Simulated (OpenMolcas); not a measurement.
**C3H4F2 (SMILES F/C=C\CF): a chain of runs**

We compute the energy (HF/ANO-RCC-MB), then the energy (CASSCF(2,2)/ANO-RCC-VDZP), then the energy along one coordinate (CASPT2(2,2)/ANO-RCC-VDZP), then the energy along one coordinate (SC-NEVPT2(2,2)/ANO-RCC-VDZP), then the energy along one coordinate (MC-PDFT[tPBE](2,2)/ANO-RCC-VDZP) of C3H4F2. 

The calculation is run with OpenMolcas 26.06.

**1. The molecule**

The species is C3H4F2 (9 atoms), meant as a singlet with charge 0. SMILES: `F/C=C\CF`. Geometry: relaxed at PBE0-D4/def2-TZVP. This is one conformer, not always the lowest.

Bond lengths: F1–C2 1.336 Å, C2–C3 1.320 Å, C3–C4 1.485 Å, C4–F5 1.387 Å, C2–H6 1.084 Å, C3–H7 1.084 Å, C4–H8 1.095 Å, C4–H9 1.091 Å. Some angles: F1–C2–C3 122.6°, C2–C3–C4 124.9°, C3–C4–F5 109.9°, F1–C2–H6 112.2°, C3–C2–H6 125.2°, C2–C3–H7 117.2°, C4–C3–H7 117.9°, C3–C4–H8 111.0°, C3–C4–H9 111.5°, F5–C4–H8 107.0°.

**2. A single-point energy at HF/ANO-RCC-MB (DKH2) (run 1)**

The input, input.xyz:

```xyz
9

F     -1.771300     0.696200    -0.764200
C     -0.756800    -0.083800    -1.148800
C      0.269900    -0.355400    -0.364300
C      0.439500     0.155200     1.019400
F      1.656600     0.811400     1.133700
H     -0.888900    -0.458700    -2.156900
H      1.042400    -1.001300    -0.765600
H      0.449800    -0.666700     1.742700
H     -0.352600     0.856800     1.286900
```

The input, step1.input:

```
>>> EXPORT MOLCAS_PRINT=2

&GATEWAY
  Coord
  input.xyz
  Basis
  ANO-RCC-MB
  Group
  NoSym

&SEWARD

&SCF
  PrOrbitals
  0

&LOCALISATION
  Occupied
  Freeze
  Pipek-Mezey

&LOCALISATION
  FileOrb
  $Project.LocOrb
  Virtual
  Pipek-Mezey
```

Command:

```sh
$ export MOLCAS_MEM=1860
$ pymolcas step1.input > step1.log
```

Output, shortened:

```text
--- Start Module: gateway ---
[...]
--- Stop Module: gateway /rc=_RC_ALL_IS_WELL_ ---
[...]
      Basis functions           29
[...]
       Convergence after  10 Iterations
[...]
::    Total SCF energy                               -314.7738117659
[...]
      Total spin, S                                     0.0000000000
[...]
      Total electronic charge=   40.000000
      Total            charge=   -0.000000
[...]
      Dipole Moment (debye):
      Origin of the operator (angstrom)=   -0.0320    0.3070    0.0154
                   X= -4.7693E-01               Y= -2.0306E+00               Z= -7.4988E-01           Total=  2.2166E+00
      Quadrupole Moment (debye*angstrom):
[...]
--- Start Module: localisation ---
[...]
--- Stop Module: localisation /rc=_RC_ALL_IS_WELL_ ---
--- Start Module: localisation ---
[...]
--- Stop Module: localisation /rc=_RC_ALL_IS_WELL_ ---
[...]
```

Run time: 3.6 s. Hardware: 1 thread of Arm Neoverse V1, shared host; peak memory 0.38 GiB.

**3. The energy at CASSCF(2,2)/ANO-RCC-VDZP (DKH2, RICD fitting) (run 2)**

input.xyz is that of step 2.

The input, step2.inp:

```
* C3H4F2 CASSCF

&GATEWAY
  Coord
  input.xyz
  Basis
  ANO-RCC-MB
  Group
  NoSym

&SEWARD

&RASSCF
  FileOrb
  $CurrDir/step1.LocOrb
  Alter
  2
  1 11 20
  1 21 22
  Spin
  1
  Nactel
  2 0 0
  Inactive
  19
  Ras2
  2
  OrbListing
  Nothing
>>> COPY $Project.RunFile RUNFIL1
>>> COPY $Project.RasOrb INPORB

&GATEWAY
  Coord
  input.xyz
  Basis
  ANO-RCC-VDZP
  Group
  NoSym
  RICD

&SEWARD
>>> COPY $Project.RunFile RUNFIL2

&EXPBAS

&RASSCF
  FileOrb
  $Project.ExpOrb
  Spin
  1
  Nactel
  2 0 0
  Inactive
  19
  Ras2
  2
  OrbListing
  Nothing
```

Command:

```sh
$ export MOLCAS_MEM=1860
$ pymolcas step2.inp > step2.log
```

Output, shortened:

```text
--- Start Module: gateway ---
[...]
      Basis functions           29
[...]
      Number of active orbitals                  2
[...]
      Spin quantum number                      0.0
[...]
      Active orbitals                            2
[...]
      Number of CSFs                             3
[...]
      Number of root(s) required                 1
[...]
      Convergence after  9 iterations
[...]
      printout of CI-coefficients larger than  0.05 for root  1
      energy=    -314.792460
      conf/sym  11     Coeff  Weight
             1  20   0.99468 0.98939
             3  02  -0.10301 0.01061
      Natural orbitals and occupation numbers for root  1
      sym 1:   1.978776   0.021224
      ************************************************************************************************************************
      *                                                    Final results                                                     *
[...]
::    RASSCF root number  1 Total energy:   -314.79246005
[...]
      Basis functions           90
[...]
      Convergence after 15 iterations
[...]
::    RASSCF root number  1 Total energy:   -315.13197367
[...]
      Total electronic charge=   40.000000
      Total            charge=   -0.000000
[...]
```

Run time: 11 s. Hardware: 1 thread of Arm Neoverse V1, shared host; peak memory 0.38 GiB.

**4. The energy along one coordinate at CASPT2(2,2)/ANO-RCC-VDZP (DKH2, RICD fitting, ipea shift 0.25 Eh, pt2 variant SS) (run 3)**

The input, step3.input:

```
* C3H4F2 CASPT2
>>> COPY $CurrDir/step2.RasOrb $Project.RasOrb
>>> ForEach K in (1, 2, 3, 4, 5, 6, 7, 8, 9)

&GATEWAY
 Coord=$CurrDir/point$K.xyz
 Basis=ANO-RCC-VDZP
 Group=NoSym
 RICD

&SEWARD

&RASSCF
 FileOrb=$Project.RasOrb
 Spin=1
 Nactel=2 0 0
 Inactive=19
 Ras2=2
 OrbListing=Nothing

&CASPT2
 Imaginary=0.2
 Frozen=5
>>> EndDo
```

Command:

```sh
$ export MOLCAS_MEM=1860
$ pymolcas step3.input > step3.log
```

Output:

```text
--- Start Module: gateway ---

                                              &GATEWAY

                       available to each process: 1.9 GB of memory, 1 thread

++    Symmetry information:
      ---------------------

                    Character Table for C1

                             E
                    a        1  x, y, xy, Rz, z, xz, Ry, yz, Rx, I
--

++    Basis set information:
      ----------------------

      Basis set label: F.ANO-RCC...3S2P1D.

      Electronic valence basis set:
      ------------------
      Associated Effective Charge   9.000000 au
      Associated Actual Charge      9.000000 au
      Nuclear Model: Point charge

      Shell  nPrim  nBasis  Cartesian Spherical Contaminant
         s      14       3        X
         p       9       2        X
         d       4       1                 X

      Basis set label: C.ANO-RCC...3S2P1D.

      Electronic valence basis set:
      ------------------
      Associated Effective Charge   6.000000 au
      Associated Actual Charge      6.000000 au
      Nuclear Model: Point charge

      Shell  nPrim  nBasis  Cartesian Spherical Contaminant
         s      14       3        X
         p       9       2        X
         d       4       1                 X

      Basis set label: F.ANO-RCC...3S2P1D.

      Electronic valence basis set:
      ------------------
      Associated Effective Charge   9.000000 au
      Associated Actual Charge      9.000000 au
      Nuclear Model: Point charge

      Shell  nPrim  nBasis  Cartesian Spherical Contaminant
         s      14       3        X
         p       9       2        X
         d       4       1                 X

      Basis set label: H.ANO-RCC...2S1P.

      Electronic valence basis set:
      ------------------
      Associated Effective Charge   1.000000 au
      Associated Actual Charge      1.000000 au
      Nuclear Model: Point charge

      Shell  nPrim  nBasis  Cartesian Spherical Contaminant
         s       8       2        X
         p       4       1        X
--

++    Molecular structure info:
      -------------------------

                    ************************************************
                    **** Cartesian Coordinates / bohr, angstrom ****
                    ************************************************

     Center  Label                x              y              z                     x              y              z
        1      F1              -3.156115       1.168656      -1.516598             -1.670144       0.618426      -0.802549
        2      C2              -1.430145      -0.158359      -2.170917             -0.756800      -0.083800      -1.148800
        3      C3               0.510037      -0.671609      -0.688427              0.269900      -0.355400      -0.364300
[... 5 lines of this table left out ...]
        9      H9              -0.666317       1.619117       2.431889             -0.352600       0.856800       1.286900

                    ***************************************
                    *    InterNuclear Distances / bohr    *
                    ***************************************

               1 F1            2 C2            3 C3            4 C4            5 F5            6 H6
    1 F1       0.000000
    2 C2       2.273340        0.000000
    3 C3       4.184867        2.495097        0.000000
    4 C4       5.339830        4.701336        2.805529        0.000000
[... 4 lines of this table left out ...]
    9 H9       4.689622        4.992863        4.045690        2.062505        3.808825        7.039811

               7 H7            8 H8            9 H9
    7 H7       0.000000
    8 H8       4.911362        0.000000
    9 H9       5.858552        3.365969        0.000000

                    *******************************************
                    *    InterNuclear Distances / angstrom    *
                    *******************************************

               1 F1            2 C2            3 C3            4 C4            5 F5            6 H6
    1 F1       0.000000
    2 C2       1.203000        0.000000
    3 C3       2.214536        1.320348        0.000000
    4 C4       2.825717        2.487840        1.484622        0.000000
[... 4 lines of this table left out ...]
    9 H9       2.481641        2.642109        2.140887        1.091431        2.015544        3.725308

               7 H7            8 H8            9 H9
    7 H7       0.000000
    8 H8       2.598981        0.000000
    9 H9       3.100212        1.781194        0.000000

                    **************************************
                    *    Valence Bond Angles / degree    *
                    **************************************
                          Atom centers                 Phi
                      1 F1       2 C2       3 C3       122.64
                      1 F1       2 C2       6 H6       112.16
                      3 C3       2 C2       6 H6       125.20
                      2 C2       3 C3       4 C4       124.88
                      2 C2       3 C3       7 H7       117.18
                      4 C4       3 C3       7 H7       117.94
                      3 C3       4 C4       5 F5       109.86
                      3 C3       4 C4       8 H8       111.01
                      3 C3       4 C4       9 H9       111.51
                      5 F5       4 C4       8 H8       107.00
                      5 F5       4 C4       9 H9       108.21
                      8 H8       4 C4       9 H9       109.12

[... 153 lines left out ...]
      Convergence after 11 iterations
[... 12 lines left out ...]
      conf/sym  11     Coeff  Weight
[... 14 lines left out ...]
      RASSCF energy for state  1                   -315.11085150
[... 42 lines left out ...]
      Dipole Moment (debye):
[... 107 lines left out ...]
      Imaginary shift                            0.20
[... 51 lines left out ...]
      Total energy:            -315.8728800946
[... 311 lines left out ...]
                                         RASSCF iterations: Energy and convergence statistics
[... 21 lines left out ...]
      energy=    -315.131969
[... 11 lines left out ...]
++    Final optimization conditions:
[... 17 lines left out ...]
      Von Neumann Entropy (Root   1) =  0.08201
[... 94 lines left out ...]
 ###    WARNING: User changed nr of frozen orbitals.                         ###
[... 89 lines left out ...]
      Reference energy:        -315.1319685383
[... 246 lines left out ...]
      Nuclear repulsion energy =  165.25077948
[... 89 lines left out ...]
      printout of CI-coefficients larger than  0.05 for root  1
[... 9 lines left out ...]
      *                                                    Final results                                                     *
[... 19 lines left out ...]
::    RASSCF root number  1 Total energy:   -315.12437295
[... 83 lines left out ...]
      Spin density orbitals for root   1 are written to the SPDORB.1 file
[... 98 lines left out ...]
  FINAL CASPT2 RESULT:
[... 27 lines left out ...]
::    CASPT2 Root  1     Total energy:   -315.88674553
[... 304 lines left out ...]
      Note: transformation to natural orbitals
[... 8 lines left out ...]
      Natural orbitals and occupation numbers for root  1
[... 20 lines left out ...]
      Final state energy(ies):
[... 85 lines left out ...]
      Natural orbitals for root   1 are written to the RASORB.1 file
[... 72 lines left out ...]
 Compute H0 matrices for state    1
[... 34 lines left out ...]
      Reference weight:           0.81554
[... 320 lines left out ...]
      Convergence after 30 iterations
[... 12 lines left out ...]
      conf/sym  11     Coeff  Weight
[... 14 lines left out ...]
      RASSCF energy for state  1                   -315.04873993
[... 42 lines left out ...]
      Dipole Moment (debye):
[... 107 lines left out ...]
      Imaginary shift                            0.20
[... 49 lines left out ...]
      Total energy:            -315.8058633363
[... 312 lines left out ...]
                                         RASSCF iterations: Energy and convergence statistics
[... 21 lines left out ...]
      energy=    -315.007560
[... 11 lines left out ...]
++    Final optimization conditions:
[... 17 lines left out ...]
      Von Neumann Entropy (Root   1) =  0.62451
[... 92 lines left out ...]
 ###    WARNING: User changed nr of frozen orbitals.                         ###
[... 87 lines left out ...]
      Reference energy:        -315.0075595336
[... 245 lines left out ...]
      Nuclear repulsion energy =  147.47963967
[... 89 lines left out ...]
      printout of CI-coefficients larger than  0.05 for root  1
[... 9 lines left out ...]
      *                                                    Final results                                                     *
[... 19 lines left out ...]
::    RASSCF root number  1 Total energy:   -314.98419684
[... 81 lines left out ...]
      Spin density orbitals for root   1 are written to the SPDORB.1 file
[... 96 lines left out ...]
  FINAL CASPT2 RESULT:
[... 30 lines left out ...]
::    CASPT2 Root  1     Total energy:   -315.72051480
[... 304 lines left out ...]
      Note: transformation to natural orbitals
[... 8 lines left out ...]
      Natural orbitals and occupation numbers for root  1
[... 20 lines left out ...]
      Final state energy(ies):
[... 83 lines left out ...]
      Natural orbitals for root   1 are written to the RASORB.1 file
[... 72 lines left out ...]
 Compute H0 matrices for state    1
[... 32 lines left out ...]
      Reference weight:           0.81904
[... 319 lines left out ...]
      Convergence after 25 iterations
[... 12 lines left out ...]
      conf/sym  11     Coeff  Weight
[... 14 lines left out ...]
      RASSCF energy for state  1                   -314.97368777
[... 42 lines left out ...]
      Dipole Moment (debye):
[... 26 lines left out ...]
      Total       -0.0008  -0.1154  -0.1287   0.1629  -0.3681   0.1286   0.1173   0.1009   0.1033
--

      Natural Bond Order analysis for root number:  1

++    Natural Bond Order analysis
      ---------------------------
      Based on LoProp computed density
      -------------------------------------------------------------------------------------
      Atom A       Atom B       Bond Order
      -------------------------------------------------------------------------------------
      NBO located      1.000 non-bonded electrons on atom F1
      NBO located      1.000 non-bonded electrons on atom F1
      NBO located      0.998 non-bonded electrons on atom C2
      NBO located      0.999 non-bonded electrons on atom C3
      NBO located      0.998 non-bonded electrons on atom C4
      NBO located      1.000 non-bonded electrons on atom F5
      NBO located      0.974 non-bonded electrons on atom F5
      The remaining   15.600 electrons are to be considered as diffuse
--

--

      Average orbitals are written to the RASORB file
      Natural orbitals for root   1 are written to the RASORB.1 file
      Spin density orbitals for root   1 are written to the SPDORB.1 file

--- Stop Module: rasscf /rc=_RC_ALL_IS_WELL_ ---
--- Module rasscf spent 5 seconds ---

--- Start Module: caspt2 ---

                                              &CASPT2

                       available to each process: 1.9 GB of memory, 1 thread

 ###############################################################################
 ###    WARNING: User changed nr of frozen orbitals.                         ###
 ###############################################################################

++    Wave function specifications:
      -----------------------------

      Number of closed shell electrons          28
      Number of electrons in active shells       2
      Max number of holes in RAS1 space          0
      Max number of electrons in RAS3 space      0
      Number of inactive orbitals               14
      Number of active orbitals                  2
      Number of secondary orbitals              69
      Spin quantum number                      0.0
      State symmetry                             1
      Number of CSFs                             3
      Number of CASSCF root(s) available         1
      CASPT2 state passed to geometry opt.       1
      A file JOBMIX will be created
      This is a CASSCF or RASSCF reference function
--

++    Orbital specifications:
      -----------------------

      Symmetry species                           1
                                                 a
      Frozen orbitals                            5
      Inactive orbitals                         14
      Active orbitals                            2
      Secondary orbitals                        69
      Deleted orbitals                           0
      Number of basis functions                 90
--

++    CASPT2 specifications:
      ----------------------

      Type of calculation                        SS-CASPT2
      Fock operator                              state-specific
      IPEA shift                                 0.25
      Real shift                                 0.00
      Imaginary shift                            0.20
      The input orbitals will be transformed to quasi-canonical
--

--------------------------------------------------------------------------------
 Estimated memory requirements:
  POLY3 :                   250070
  RHS:                      786050
  SIGMA :                   757150
  PRPCTL:                        0
 Available workspace:    232484308

++ CASPT2 computation for group   1

********************************************************************************
 Multi-State initialization phase begins for group   1
--------------------------------------------------------------------------------
********************************************************************************
 Compute H0 matrices for state    1
--------------------------------------------------------------------------------
--------------------------------------------------------------------------------
 H0 matrices have been computed.

********************************************************************************
  CASPT2 EQUATION SOLUTION
--------------------------------------------------------------------------------

  Total nr of CASPT2 parameters:
   Before reduction:      645806
   After  reduction:      633967

 Variance of |WF0>:       2.9361740845

 The contributions to the second order correlation energy in atomic units.
-----------------------------------------------------------------------------------------------------------------------------
  IT.      VJTU        VJTI        ATVX        AIVX        VJAI        BVAT        BJAT        BJAI        TOTAL       RNORM
-----------------------------------------------------------------------------------------------------------------------------
   1     0.000000   -0.000011    0.000000   -0.014003   -0.022089   -0.000013   -0.068526   -0.617918   -0.722559    0.001743
   2     0.000000   -0.000011    0.000000   -0.014064   -0.022097   -0.000013   -0.068608   -0.617932   -0.722725    0.000193
   3     0.000000   -0.000011    0.000000   -0.014066   -0.022097   -0.000013   -0.068610   -0.617932   -0.722728    0.000029
   4     0.000000   -0.000011    0.000000   -0.014065   -0.022097   -0.000013   -0.068608   -0.617931   -0.722726    0.000003
-----------------------------------------------------------------------------------------------------------------------------

  FINAL CASPT2 RESULT:

      Reference energy:        -314.9736877725
      E2 (Non-variational):      -0.7227256858
      Shift correction:          -0.0032955556
      E2 (Variational):          -0.7260212414
      Total energy:            -315.6997090139
      Residual norm:              0.0000007085
      Reference weight:           0.82000

      Contributions to the CASPT2 correlation energy
      Active & Virtual Only:         -0.0000129843
      One Inactive Excited:          -0.0826737825
      Two Inactive Excited:          -0.6400389189

++ Denominators, etc.
--------------------------------------------------------------------------------------------------------------
 Report on small energy denominators, large coefficients, and large energy contributions.
CASE  SYMM ACTIVE-MIX  NON-ACTIVE INDICES          DENOMINATOR     RHS VALUE       COEFFICIENT     CONTRIBUTION
VJTU     1  Mu1.0001  In1.017                       0.26505362     -0.00000001     -0.00065779      0.00000000
VJTU     1  Mu1.0001  In1.018                       0.25998491      0.00000000     -0.00029109     -0.00000000
VJTU     1  Mu1.0001  In1.019                       0.12441269     -0.00000001     -0.00002062      0.00000000
[... 6 lines of this table left out ...]
BJAIM    1  Se1.079 In1.012 Se1.079 In1.013         6.96620546      0.24201828     -0.03471316     -0.00840122
--

   (Skipping property calculation,
    use PROP keyword to activate)
--

  Total CASPT2 energies:
::    CASPT2 Root  1     Total energy:   -315.69970901

  A NEW JOBIPH FILE NAMED 'JOBMIX' IS PREPARED.
********************************************************************************
--- Stop Module: caspt2 /rc=_RC_ALL_IS_WELL_ ---
--- Module caspt2 spent 1 second ---

>>> END FOREACH

.##################.
.# Happy landing! #.
.##################.

    Timing: Wall=79.04 User=73.10 System=5.80
```

Wall time 80 s (1 thread of Arm Neoverse V1, shared host); peak memory 0.083 GiB.

The scan, from its lowest point:

| C2–F1 (Å) | energy (kJ/mol) |
| --- | --- |
| 1.203 | 57.1 |
| 1.336 | 0.0 |
| 1.470 | 20.6 |
| 1.670 | 104.8 |
| 1.938 | 233.0 |
| 2.272 | 364.3 |
| 2.672 | 457.1 |
| 3.207 | 499.5 |
| 4.009 | 511.7 |

[end of part 1 of 3]
